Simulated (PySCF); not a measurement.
## C4H2N2: core ionisation energies

Compound: maleonitrile, C₄H₂N₂.
Geometry (PBE0-D3(BJ)/def2-SVP, Å), atoms numbered from 1 in this order:
```
atom  x, y, z in Å
N1     2.0723    1.5947    0.3932
C2     1.4417    0.6439    0.1875
C3     0.7013   -0.5445   -0.0697
C4    -0.6436   -0.6032   -0.1185
C5    -1.5007    0.5160    0.0819
N6    -2.2239    1.4082    0.2406
H7     1.2841   -1.4548   -0.2358
H8    -1.1313   -1.5602   -0.3237
```

The calculation used PySCF, delta-SCF UKS SCAN, pcX-2 on the ionised atom, pcseg-1 elsewhere, spin-free X2C. Binding energies are ΔSCF values: E(core-ionised, relaxed orbitals) − E(ground state) at a fixed geometry, referred to the vacuum level.

Task: Give the core binding energies atom by atom.

Result: 
| atom(s) | bonded to | level | binding energy (eV) | above the level's lowest (eV) | count |
| --- | --- | --- | --- | --- | --- |
| N1/N6 | C (triple bond) | N 1s | 405.67 | 0.00 | 2 |
| C2/C5 | N (triple bond) and C | C 1s | 292.99 | 0.00 | 2 |
| C3/C4 | C (double bond), C and H | C 1s | 293.02 | +0.03 | 2 |

The 2 C 1s values lie within 0.03 eV of each other; Gaussian lines of 0.5 eV full width would blend them into one maximum.

Task: Which photon wavelength matches the C 1s of C2/C5 threshold?

Result: λ = hc/E = 12398.42 eV Å / 292.99 eV = 42.317 Å.

Task: Which effective nuclear charge Zeff reproduces each element's mean 1s value in the hydrogen-like formula E = 13.606 eV × Zeff²?

Result: C (Z = 6): mean 293.0 eV, Zeff = 4.64, Z − Zeff = 1.36; N (Z = 7): mean 405.7 eV, Zeff = 5.46, Z − Zeff = 1.54. Means run over the listed sites, weighted by atom count.

Atoms equivalent by their bonding share one computed value, that of the first of them. Spin contamination (⟨S²⟩ against 0.75 for a pure doublet) is marked for C 1s of C2/C5 (0.85), which makes this value less certain. Isolated species at its PBE0-D3(BJ)/def2-SVP geometry, gas phase.

Hardware: Arm Neoverse N1, one thread (shared host). Cost: 21 s.
